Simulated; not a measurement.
**Nudged elastic band run: AlClH3**

Input file:

```yaml
crystal:
  periodic: [false, false, false]
  atoms:
    - { symbol: Al, position_ang: [0.01274, 0.011049, -0.158887] }
    - { symbol: Cl, position_ang: [0.0751, 0.149942, 1.936845] }
    - { symbol: H, position_ang: [1.383043, -0.036022, -0.926681] }
    - { symbol: H, position_ang: [-1.400464, -0.035618, -0.84454] }
    - { symbol: H, position_ang: [-0.07042, -0.089352, 5.063263] }
magnetization:
  spin_polarized: true
  initial_magnetization: 1
basis:
  gaussian: { orbitals: def2-SVP }
hamiltonian:
  xc: cam_b3lyp
neb:
  order_check: false
  images: 7
  f_tol: 0.05
  max_iterations: 60
  final_atoms:
    - { symbol: Al, position_ang: [-0.00266239, -0.01083703, -0.52862809] }
    - { symbol: Cl, position_ang: [0.00445541, 0.01848363, 3.51126174] }
    - { symbol: H, position_ang: [1.36491304, -0.01598676, -1.35816597] }
    - { symbol: H, position_ang: [-1.37307792, -0.01598169, -1.35346299] }
    - { symbol: H, position_ang: [0.00637086, 0.02432085, 4.79899532] }
  initial_path:
    images:
      - { positions_ang: [[0.01274, 0.011049, -0.158887], [0.0751, 0.149942, 1.936845], [1.383043, -0.036022, -0.926681], [-1.400464, -0.035618, -0.84454], [-0.07042, -0.089352, 5.063263]] }
      - { positions_ang: [[0.00937263, 0.00763253, -0.11916434], [0.05658854, 0.11340222, 2.07263243], [1.37470955, -0.02819785, -0.89025199], [-1.38842053, -0.027847, -0.82816054], [-0.05225119, -0.0649909, 4.83494444]] }
      - { positions_ang: [[0.00600526, 0.00421606, -0.07944168], [0.03807708, 0.07686244, 2.20841987], [1.36637609, -0.02037371, -0.85382299], [-1.37637706, -0.020076, -0.81178108], [-0.03408238, -0.0406298, 4.60662587]] }
      - { positions_ang: [[0.00263789, 0.00079959, -0.03971902], [0.01956562, 0.04032267, 2.3442073], [1.35804264, -0.01254956, -0.81739398], [-1.36433358, -0.012305, -0.79540161], [-0.01591357, -0.01626869, 4.37830731]] }
      - { positions_ang: [[-0.00072948, -0.00261688, 3.64e-06], [0.00105416, 0.00378289, 2.47999474], [1.34970918, -0.00472542, -0.78096497], [-1.35229011, -0.004534, -0.77902215], [0.00225524, 0.00809241, 4.14998875]] }
      - { positions_ang: [[-0.00121271, -0.00467192, -0.13215429], [0.00190447, 0.00745807, 2.73781149], [1.35351015, -0.00754075, -0.92526522], [-1.35748706, -0.00739592, -0.92263236], [0.00328415, 0.01214952, 4.31224039]] }
      - { positions_ang: [[-0.00169594, -0.00672695, -0.26431223], [0.00275479, 0.01113326, 2.99562824], [1.35731111, -0.01035609, -1.06956547], [-1.36268401, -0.01025784, -1.06624257], [0.00431305, 0.01620663, 4.47449203]] }
      - { positions_ang: [[-0.00217916, -0.00878199, -0.39647016], [0.0036051, 0.01480844, 3.25344499], [1.36111208, -0.01317143, -1.21386572], [-1.36788097, -0.01311977, -1.20985278], [0.00534196, 0.02026374, 4.63674367]] }
      - { positions_ang: [[-0.00266239, -0.01083703, -0.52862809], [0.00445541, 0.01848363, 3.51126174], [1.36491304, -0.01598676, -1.35816597], [-1.37307792, -0.01598169, -1.35346299], [0.00637086, 0.02432085, 4.79899532]] }
```

Launched with:

```bash
$ dft run input.yaml --threads 1 --pin off --max-ram 2048MiB --backend cpu --events-out ev --progress --plain --runs-dir out
```

Output, in part (warnings, iteration lines, the closing report on the highest movable image, with atoms numbered from 0):

```
NEB end point (image 0): max|allowed force component| = 3.408e-3 eV/Å (the criterion of neb.relax_end_points is 1.000e-2)
NEB end point (image 8): max|allowed force component| = 8.425e-3 eV/Å (the criterion of neb.relax_end_points is 1.000e-2)
NEB iter   1: max|band force component| = 3.594e0 eV/Å  barrier→ = 1.3870 eV  barrier← = 0.6854 eV  Δτ_max = 0.1977 Å  (239 SCF iters)
NEB iter   2: max|band force component| = 2.540e0 eV/Å  barrier→ = 1.4970 eV  barrier← = 0.7953 eV  Δτ_max = 0.2000 Å  (205 SCF iters)
NEB iter   3: max|band force component| = 6.205e0 eV/Å  barrier→ = 1.2087 eV  barrier← = 0.5070 eV  Δτ_max = 0.1008 Å  (199 SCF iters)
NEB iter   4: max|band force component| = 1.254e0 eV/Å  barrier→ = 1.0393 eV  barrier← = 0.3376 eV  Δτ_max = 0.0526 Å  (195 SCF iters)
NEB iter   5: max|band force component| = 5.610e-1 eV/Å  barrier→ = 1.0507 eV  barrier← = 0.3491 eV  CI = image 4  Δτ_max = 0.1161 Å  (179 SCF iters)
NEB iter   6: max|band force component| = 5.189e-1 eV/Å  barrier→ = 1.1398 eV  barrier← = 0.4382 eV  CI = image 4  Δτ_max = 0.0562 Å  (191 SCF iters)
NEB iter   7: max|band force component| = 6.124e-1 eV/Å  barrier→ = 1.1242 eV  barrier← = 0.4226 eV  CI = image 4  Δτ_max = 0.0281 Å  (192 SCF iters)
NEB iter   8: max|band force component| = 1.850e-1 eV/Å  barrier→ = 1.1323 eV  barrier← = 0.4307 eV  CI = image 4  Δτ_max = 0.0149 Å  (178 SCF iters)
NEB iter   9: max|band force component| = 4.371e-2 eV/Å  barrier→ = 1.1334 eV  barrier← = 0.4317 eV  CI = image 4  Δτ_max = 0.0000 Å  (389 SCF iters)
Total energy: -19160.30069116 eV, -704.1280630820 hartree
Atom 0 at    -0.000309     0.009015     0.028809 Å, force    -0.000555     0.025889     0.003605 eV/Å
Atom 1 at     0.001175     0.018835     2.549286 Å, force     0.000690     0.009773    -0.004787 eV/Å
Atom 2 at     1.380685    -0.011723    -0.760217 Å, force     0.002911    -0.012301    -0.000949 eV/Å
Atom 3 at    -1.383301    -0.011492    -0.756679 Å, force    -0.002797    -0.012294    -0.001414 eV/Å
Atom 4 at     0.001750    -0.004636     4.008802 Å, force    -0.000250    -0.011066     0.003545 eV/Å
Dipole moment:     0.000148    -0.001574     0.006107 e Å
```

It converged. A vibrational analysis at the climbing image gives 2 clearly imaginary modes (529i, 387i cm⁻¹): a point of higher order. A lower path may pass nearby, or the ends, which weren't checked, may share the extra mode.

Final band (atoms are numbered from 1 in the order of the input):

```tsv
image	path coordinate (Å)	energy (kcal/mol)	Al1–Cl2 (Å)	Cl2–H5 (Å)
0	0.00	0.0	2.10	3.14
1	0.35	0.2	2.10	2.79
2	0.71	1.5	2.10	2.39
3	1.06	8.7	2.18	1.93
4	1.41	26.1	2.52	1.46
5	1.82	20.6	2.96	1.30
6	2.22	17.6	3.32	1.29
7	2.63	16.5	3.68	1.29
8	3.03	16.2	4.04	1.29
```

The run took 65 s on 1 thread of Intel(R) Xeon(R) 6975P-C (Granite Rapids), on a shared host, peak memory 0.14 GiB.
